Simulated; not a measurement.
**Sb₂Os (Pnnm, No. 58)**

Level of theory: PBEsol (plane waves, PAW).

Settings: plane-wave cutoff 500 eV, 8×6×12 k mesh (along the axes of the cell as run), Fermi–Dirac smearing 0.05 eV, no spin polarisation, scalar-relativistic PAW data made under PBE.

Cell: relaxed at this level.

```
Item                                               Value
---------------------------  ---------------------------
equilibrium volume per atom                21.27 Å³/atom
band gap                     0.32 eV (on the SCF k mesh)
```

Spin–orbit coupling is not included; with these elements it can move the gap by several tenths of an eV or more.

Static lattice: no zero-point or thermal effects.
